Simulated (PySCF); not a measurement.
Gas-phase reaction: t-C₂H₂Cl₂ + 2 CH₂Cl + 2 Cl ⇌ 2 CH₃CCl₃

Method: PySCF energies (xtb for GFN2) plus ideal-gas RRHO corrections (1 bar). † marks an energy on the PBE0/def2-TZVP geometry and frequencies; other levels use their own. MP2 and CCSD(T) freeze the core. Open shells (unrestricted): CH₂Cl (multiplicity 2), Cl (multiplicity 2, electronic degeneracy 6); the rest are closed-shell singlets. GFN2 has no spin-polarisation term. Spin-orbit splitting is ignored; it lowers the true energy and changes the entropy of Cl. CH₂Cl: computed as isolated molecules; such fragments, hydroxides, amides, oligomers or adducts are transient or little studied in the gas. MP2 isn't extrapolated to the basis-set limit; its ΔH°(298 K) is -773.9 kJ in def2-SVP and -811.5 kJ in def2-TZVPP. CCSD(T) isn't extrapolated to the basis-set limit; its ΔH°(298 K) is -715.1 kJ in def2-SVP and -734.9 kJ in def2-TZVPP. The harmonic model lacks anharmonicity and excited electronic states, which grow with temperature; levels with a mode under 35 cm⁻¹ are left out. Internal rotation in CH₃CCl₃ is treated as a harmonic vibration of one conformer, which makes the entropy rough.

ΔH° and ΔS° at 298 K: CCSD(T)/def2-SVP† -715 kJ, -481 J/K; CCSD(T)/def2-TZVPP† -735 kJ, -481 J/K; GFN2-xTB -894 kJ, -478 J/K; HF/def2-TZVP† -423 kJ, -481 J/K; MP2/def2-SVP† -774 kJ, -481 J/K; PBE/def2-TZVP† -751 kJ, -481 J/K.

**Question.** With the heat capacities included, give log10 K (1 bar) at 500, 1200, 1400, 1600, 1800 K from CCSD(T)/def2-SVP†, CCSD(T)/def2-TZVPP†, GFN2-xTB, HF/def2-TZVP†, MP2/def2-SVP†, PBE/def2-TZVP†.

**Answer.** 
| T (K) | CCSD(T)/def2-SVP† | CCSD(T)/def2-TZVPP† | GFN2-xTB | HF/def2-TZVP† | MP2/def2-SVP† | PBE/def2-TZVP† |
|---|---|---|---|---|---|---|
| 500 | 49.5 | 51.6 | 68.4 | 19.1 | 55.7 | 53.3 |
| 1200 | 6.0 | 6.9 | 14.0 | -6.7 | 8.6 | 7.6 |
| 1400 | 1.7 | 2.4 | 8.5 | -9.2 | 3.9 | 3.0 |
| 1600 | -1.6 | -1.0 | 4.4 | -11.1 | 0.3 | -0.4 |
| 1800 | -4.1 | -3.6 | 1.2 | -12.6 | -2.4 | -3.1 |
